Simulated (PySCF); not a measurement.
Isomers of C3H7NO2, mass 89.048 u with the commonest isotopes. Level of theory: PBE0-D3(BJ)/def2-SVP geometry optimisation, gas phase in PySCF. One conformer each, none proved a minimum here; rigid rotors.

**Question.** Order these by radius of gyration √(Σ m r²/M), largest first.
A. `[CH3:1][O:2][CH2:3][C:4]([NH2:5])=[O:6]` with C1–O2–C3–C4 180°, O2–C3–C4–N5 -1°, C3–C4–N5–H 180° and 0°
B. `[CH3:1][CH:2]([CH3:3])[N+:4](=[O:5])[O-:6]` with C1–C2–N4–O5 -119°
C. `[CH3:1][CH2:2][CH2:3][N+:4](=[O:5])[O-:6]` with C1–C2–C3–N4 65°, C2–C3–N4–O5 35°

**Answer.** A (1.819 Å), C (1.685 Å), B (1.597 Å).

**Question.** Order these by out-of-plane moment Σ m c² = (Ia + Ib − Ic)/2, smallest first.
A. `[CH3:1][CH:2]([CH3:3])[N+:4](=[O:5])[O-:6]` with C1–C2–N4–O5 -119°
B. `[CH3:1][CH2:2][CH2:3][N+:4](=[O:5])[O-:6]` with C1–C2–C3–N4 65°, C2–C3–N4–O5 35°
C. `[CH3:1][O:2][CH2:3][C:4]([NH2:5])=[O:6]` with C1–O2–C3–C4 180°, O2–C3–C4–N5 -1°, C3–C4–N5–H 180° and 0°

**Answer.** C (3.21 u·Å²), B (31.87 u·Å²), A (42.42 u·Å²).

**Question.** Order these by rotational constant A, smallest first.
A. `[CH3:1][CH2:2][CH2:3][N+:4](=[O:5])[O-:6]` with C1–C2–C3–N4 65°, C2–C3–N4–O5 35°
B. `[CH3:1][O:2][CH2:3][C:4]([NH2:5])=[O:6]` with C1–O2–C3–C4 180°, O2–C3–C4–N5 -1°, C3–C4–N5–H 180° and 0° (2-methoxyacetamide)
C. `[CH3:1][CH:2]([CH3:3])[N+:4](=[O:5])[O-:6]` with C1–C2–N4–O5 -119°

**Answer.** C (5192 MHz), A (6615 MHz), B (9184 MHz).

```csv
SMILES,point group,Ia (u·Å²),Ib (u·Å²),Ic (u·Å²),κ,μa (D),μb (D),μc (D)
COCC(N)=O,–,55.03,242.87,291.47,-0.91,3.16,1.82,0.03
CC(C)[N+](=O)[O-],Cs,97.34,172.26,184.75,-0.84,3.56,0.06,0.92
CCC[N+](=O)[O-],C1,76.40,208.38,221.04,-0.94,2.88,1.80,1.07
```

Cost: 3 timed runs behind this (PBE0-D3(BJ)/def2-SVP geometry optimisation; inputs of 13 atoms) took 22 to 59 s of wall time each, on one thread of Intel Xeon 6975P-C (where recorded). Some hosts were shared with other jobs, which can slow a run.
